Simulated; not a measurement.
Co₄H: from a trial structure to a relaxed crystal

Theory: DFT PBE, scalar-relativistic, plane waves, PAW. Cutoff 420 eV, Γ-centred k mesh, Gaussian smearing, collinear spin, first started from parallel moments.

The start puts Co₄H on the sites of a reported SiF4 cell (I-43m, No. 217), with H in place of Si, Co in place of F, at a guessed volume.

```yaml
crystal:
  lattice:
    - [-2.34537, 2.34537, 2.34537]
    - [2.34537, -2.34537, 2.34537]
    - [2.34537, 2.34537, -2.34537]
  atoms:
    - { symbol: Co, position: [0.34400, 0.34400, 0.34400] }
    - { symbol: Co, position: [0.65600, 0.00000, 0.00000] }
    - { symbol: Co, position: [0.00000, 0.00000, 0.65600] }
    - { symbol: Co, position: [0.00000, 0.65600, 0.00000] }
    - { symbol: H, position: [0.00000, 0.00000, 0.00000] }
```

Cell and atoms relax at zero pressure; the relaxation can't lower the symmetry of the start. After a coarse first stage the cell is made exact in the group found at 0.06 Å.

Energies over the elements count from the elements' standard structures at the same level (H₂ as a molecule), with no empirical corrections.

Q: Describe the relaxed structure.

A: It keeps I-43m (No. 217). Conventional cell: a = 4.670 Å. Co is coordinated by 1 H at 1.61 Å; H is coordinated by 4 Co at 1.61 Å.

Space group I-43m (No. 217). a = 4.670 Å, b = 4.670 Å, c = 4.670 Å, α = 90.00°, β = 90.00°, γ = 90.00°
| atom | site | symmetry | x | y | z |
| --- | --- | --- | --- | --- | --- |
| Co | 8c | .3m | 0.1996 | 0.1996 | 0.1996 |
| H | 2a | -43m | 0.0000 | 0.0000 | 0.0000 |

Q: What are its volume, energy, gap and moment?

A: The volume per atom is 10.18 Å³ and the density is 7.72 g/cm³. The energy over the elements is 0.45 eV/atom. The gap on the 12×12×12 mesh is 0 eV (a metal) and the net moment per atom is 1.25 μB. The largest site moment is 1.41 μB.

The final run used a 12×12×12 mesh on its 5-atom cell and 0.10 eV smearing. The k mesh leaves about 4 meV/atom of noise in metals. A structure relaxed within its symmetry needn't be a true minimum. The steps took about 3 core-minutes in all.